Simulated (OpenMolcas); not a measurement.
# [BCl2]+ (SMILES Cl[B+]Cl), step by step

We compute a series of 9 runs (HF/cc-pVTZ, CASSCF(4,4)/cc-pVTZ, CASPT2(4,4)/cc-pVTZ, CASPT2[IPEA 0](4,4)/cc-pVTZ, SC-NEVPT2(4,4)/cc-pVTZ, PC-NEVPT2(4,4)/cc-pVTZ, MC-PDFT[tPBE](4,4)/cc-pVTZ, MC-PDFT[ftPBE](4,4)/cc-pVTZ, and more) of [BCl2]+. 

Program for the calculation: OpenMolcas 26.06.

1 further run of the same task is left out (set aside as unsound or not needed).

### Step 1. The structure to begin with

[BCl2]+: 3 atoms, total charge +1, spin state singlet. As SMILES, `Cl[B+]Cl`. The B2–Cl3 distance was set to 2.898 Å, away from the relaxed value. At this shape a bond of the SMILES string is far longer than usual.

Bond lengths: Cl1–B2 1.610 Å. A long bond or contact: B2–Cl3 2.898 Å.

### Step 2. A single-point energy at HF/cc-pVTZ (run 1)

File step1.inp:

```
* BCl2 Hartree-Fock

&GATEWAY
 BasLib = $CurrDir
 Coord
 3
 angstrom
 Cl      -2.282276       1.414278      -1.089549
 B       -1.014346       0.628618      -0.484249
 Cl       1.267910      -0.785700       0.605290
 Basis = cc-pVTZ
 Group = NoSym

&SEWARD

&SCF
 Charge = 1
 PrOrbitals = 1 2
```

The basis set cc-pVTZ is read from a file made from the Basis Set Exchange's data (not shown).

Launch:

```
$ export MOLCAS_MEM=1860
$ pymolcas step1.inp > step1.log
```

What it wrote:

```text
--- Start Module: gateway ---
[...]
--- Stop Module: gateway /rc=_RC_ALL_IS_WELL_ ---
--- Start Module: seward ---
[...]
      Basis functions           98
--- Stop Module: seward /rc=_RC_ALL_IS_WELL_ ---
[...]
--- Start Module: scf ---
[...]
       Convergence after  16 Iterations
[...]
::    Total SCF energy                               -943.2586029967
[...]
      Total spin, S                                     0.0000000000
[...]
      Total electronic charge=   38.000000
      Total            charge=    1.000000
[...]
      Dipole Moment (debye):
      Origin of the operator (angstrom)=   -0.5762    0.3570   -0.2751
                   X= -1.5536E+00               Y=  9.6280E-01               Z= -7.4167E-01           Total=  1.9725E+00
      Center of Charge (angstrom)
[...]
--- Stop Module: scf /rc=_RC_ALL_IS_WELL_ ---
[...]
```

Run time: 6.6 s. Hardware: 1 thread of AMD EPYC 9R45 (Zen 5), shared host; peak memory 0.55 GiB.

### Step 3. A single-point energy at CASSCF(4,4)/cc-pVTZ (run 2)

File step2.input:

```
* BCl2 CASSCF

&GATEWAY
  BasLib = $CurrDir
  Coord
  3
  angstrom
  Cl      -2.282276       1.414278      -1.089549
  B       -1.014346       0.628618      -0.484249
  Cl       1.267910      -0.785700       0.605290
  Basis = cc-pVTZ
  Group = NoSym

&SEWARD

&RASSCF
  FileOrb = $CurrDir/step1.ScfOrb
  Spin = 1
  Nactel = 4 0 0
  Inactive = 17
  Ras2 = 4
  OrbListing = Few
  OrbAppear = Compact
```

The basis set cc-pVTZ is read from a file made from the Basis Set Exchange's data (not shown).

Launch:

```
$ export MOLCAS_MEM=1860
$ pymolcas step2.input > step2.log
```

What it wrote:

```text
--- Start Module: gateway ---
[...]
--- Stop Module: gateway /rc=_RC_ALL_IS_WELL_ ---
--- Start Module: seward ---
[...]
      Basis functions           98
--- Stop Module: seward /rc=_RC_ALL_IS_WELL_ ---
[...]
--- Start Module: rasscf ---
[...]
      Number of active orbitals                  4
[...]
      Spin quantum number                      0.0
[...]
      Active orbitals                            4
[...]
      Number of CSFs                            20
[...]
      Number of root(s) required                 1
[...]
      Convergence after 19 iterations
[...]
      printout of CI-coefficients larger than  0.05 for root  1
      energy=    -943.338492
      conf/sym  1111     Coeff  Weight
             1  2200  -0.89945 0.80902
             6  2020   0.43118 0.18591
      Natural orbitals and occupation numbers for root  1
      sym 1:   1.991660   1.625030   0.376148   0.007163
      ************************************************************************************************************************
      *                                                    Final results                                                     *
[...]
::    RASSCF root number  1 Total energy:   -943.33849243
[...]
      Total electronic charge=   38.000000
      Total            charge=    1.000000
[...]
      Dipole Moment (debye):
      Origin of the operator (angstrom)=   -0.5762    0.3570   -0.2751
                   X= -3.0711E+00               Y=  1.9032E+00               Z= -1.4662E+00           Total=  3.8992E+00
      Center of Charge (angstrom)
[...]
--- Stop Module: rasscf /rc=_RC_ALL_IS_WELL_ ---
[...]
```

It took 9.6 s on 1 thread of AMD EPYC 9R45 (Zen 5), shared host; peak memory 0.55 GiB.

### Step 4. The energy at CASPT2(4,4)/cc-pVTZ (run 3)

File step3.input:

```
&GATEWAY
 BasLib
 $CurrDir
 Coord
 3
 angstrom
 Cl      -2.282276       1.414278      -1.089549
 B       -1.014346       0.628618      -0.484249
 Cl       1.267910      -0.785700       0.605290
 Basis
 cc-pVTZ
 Group
 NoSym

&SEWARD

&RASSCF
 FileOrb
 $CurrDir/step2.RasOrb
 Spin
 1
 Nactel
 4 0 0
 Inactive
 17
 Ras2
 4
 OrbListing
 Few
 OrbAppear
 Compact

&CASPT2
 IPEA
 0.25
 Imaginary
 0.1
 Frozen
 11
```

The basis set cc-pVTZ is read from a file made from the Basis Set Exchange's data (not shown).

Launch:

```
$ export MOLCAS_MEM=1860
$ pymolcas step3.input > step3.log
```

What it wrote:

```text
--- Start Module: gateway ---
[...]
--- Stop Module: gateway /rc=_RC_ALL_IS_WELL_ ---
[...]
      Basis functions           98
[...]
--- Start Module: rasscf ---
[...]
      Number of active orbitals                  4
[...]
      Spin quantum number                      0.0
[...]
      Active orbitals                            4
[...]
      Number of CSFs                            20
[...]
      Number of root(s) required                 1
[...]
      Convergence after  4 iterations
[...]
      printout of CI-coefficients larger than  0.05 for root  1
      energy=    -943.338492
      conf/sym  1111     Coeff  Weight
             1  2200  -0.89945 0.80902
             6  2020   0.43118 0.18591
      Natural orbitals and occupation numbers for root  1
      sym 1:   1.991660   1.625028   0.376150   0.007163
      ************************************************************************************************************************
      *                                                    Final results                                                     *
[...]
::    RASSCF root number  1 Total energy:   -943.33849243
[...]
      Total electronic charge=   38.000000
      Total            charge=    1.000000
[...]
      Dipole Moment (debye):
      Origin of the operator (angstrom)=   -0.5762    0.3570   -0.2751
                   X= -3.0711E+00               Y=  1.9032E+00               Z= -1.4661E+00           Total=  3.8992E+00
      Center of Charge (angstrom)
[...]
--- Stop Module: rasscf /rc=_RC_ALL_IS_WELL_ ---
[...]
--- Start Module: caspt2 ---
[...]
 ###    WARNING: User changed nr of frozen orbitals.                         ###
 ###############################################################################
[...]
      E2 (Variational):          -0.3984027165
      Total energy:            -943.7368951498
[...]
      Reference weight:           0.86795
[...]
::    CASPT2 Root  1     Total energy:   -943.73689515
[...]
--- Stop Module: caspt2 /rc=_RC_ALL_IS_WELL_ ---
[...]
```

It took 6.3 s on 1 thread of AMD EPYC 9R45 (Zen 5), shared host; peak memory 0.55 GiB.

Runs 4 to 8 aren't shown in full; the table further down has their settings and results.

### Step 5. A single-point energy at MRCI(4,4)/cc-pVTZ (run 9)

File step9.input:

```
&GATEWAY
 BASLIB
 $CurrDir
 COORD
 3
 angstrom
 Cl      -2.282276       1.414278      -1.089549
 B       -1.014346       0.628618      -0.484249
 Cl       1.267910      -0.785700       0.605290
 BASIS
 cc-pVTZ
 GROUP
 NoSym

&SEWARD

&RASSCF
 FILEORB
 $CurrDir/step2.RasOrb
 SPIN
 1
 NACTEL
 4 0 0
 INACTIVE
 17
 RAS2
 4
 ORBLISTING
 Few
 ORBAPPEAR
 Compact

&MOTRA
 LUMORB
 FROZEN
 11

&GUGA
 ELECTRONS
 16
 SPIN
 1
 INACTIVE
 6
 ACTIVE
 4
 CIALL
 1

&MRCI
 SDCI
```

The basis set cc-pVTZ is read from a file made from the Basis Set Exchange's data (not shown).

Launch:

```
$ export MOLCAS_MEM=1860
$ pymolcas step9.input > step9.log
```

What it wrote:

```text
--- Start Module: gateway ---
[...]
--- Stop Module: gateway /rc=_RC_ALL_IS_WELL_ ---
[...]
      Basis functions           98
[...]
      Number of active orbitals                  4
[...]
      Spin quantum number                      0.0
[...]
      Active orbitals                            4
[...]
      Number of CSFs                            20
[...]
      Number of root(s) required                 1
[...]
      Convergence after  4 iterations
[...]
      printout of CI-coefficients larger than  0.05 for root  1
      energy=    -943.338492
      conf/sym  1111     Coeff  Weight
             1  2200  -0.89945 0.80902
             6  2020   0.43118 0.18591
      Natural orbitals and occupation numbers for root  1
      sym 1:   1.991660   1.625028   0.376150   0.007163
      ************************************************************************************************************************
      *                                                    Final results                                                     *
[...]
::    RASSCF root number  1 Total energy:   -943.33849243
[...]
      Dipole Moment (debye):
      Origin of the operator (angstrom)=   -0.5762    0.3570   -0.2751
                   X= -3.0711E+00               Y=  1.9032E+00               Z= -1.4661E+00           Total=  3.8992E+00
      Center of Charge (angstrom)
[...]
      *** WARNING: Default frozen orbitals is overwritten by user input.
      *** Default values:  11
[...]
--- Start Module: guga ---
[...]
--- Stop Module: guga /rc=_RC_ALL_IS_WELL_ ---
--- Start Module: mrci ---
[...]
       (But an ACPF correction will be computed)
       USE THE DEFAULT ACPF G-VALUE GFAC=  0.12500000000000000
[...]
                      CI ENERGY:  -943.72740685
[...]
                ACPF CORRECTION:    -0.04818192
[...]
      Total electronic charge=   38.000000
      Total            charge=    1.000000
[...]
     ACPF CORRECTION:     -0.04818192
[...]
  CI State   1     Total energy:   -943.72740685     QDav:     -0.05605717     QACPF:     -0.04818192
[...]
--- Stop Module: mrci /rc=_RC_ALL_IS_WELL_ ---
[...]
```

Run time: 1.7 min. Hardware: 1 thread of AMD EPYC 9R45 (Zen 5), shared host; peak memory 0.55 GiB.

### Step 6. The series

```
run                        level      active rule  inactive  energy (Eh)  wall time
  1                   HF/cc-pVTZ                –         –  -943.258603      6.6 s
  2          CASSCF(4,4)/cc-pVTZ  frontier window        17  -943.338492      9.6 s
  3          CASPT2(4,4)/cc-pVTZ  frontier window        17  -943.736895      6.3 s
  4  CASPT2[IPEA 0](4,4)/cc-pVTZ  frontier window        17  -943.740756      6.6 s
  5       SC-NEVPT2(4,4)/cc-pVTZ  frontier window        17  -943.733060        6 s
  6       PC-NEVPT2(4,4)/cc-pVTZ  frontier window        17  -943.733887        6 s
  7   MC-PDFT[tPBE](4,4)/cc-pVTZ  frontier window        17  -944.385477      5.7 s
  8  MC-PDFT[ftPBE](4,4)/cc-pVTZ  frontier window        17  -944.577407      5.7 s
  9            MRCI(4,4)/cc-pVTZ  frontier window        17  -943.727407    1.7 min
```

### Step 7. Outcome

```
                              quantity          value
run 9, MRCI(4,4)/cc-pVTZ: total energy  -943.72741 Eh
```

What this shows: Below the HF energy at the same shape and in the same basis (cc-pVTZ): CASSCF(4,4) -79.9 mEh; CASPT2(4,4) -478.3 mEh; CASPT2[IPEA 0](4,4) -482.2 mEh; SC-NEVPT2(4,4) -474.5 mEh; PC-NEVPT2(4,4) -475.3 mEh; MRCI(4,4) -468.8 mEh. Active-space methods hold only the correlation inside their space unless a perturbation or CI step follows. All runs together took 2.5 min, the longest 1.7 min.
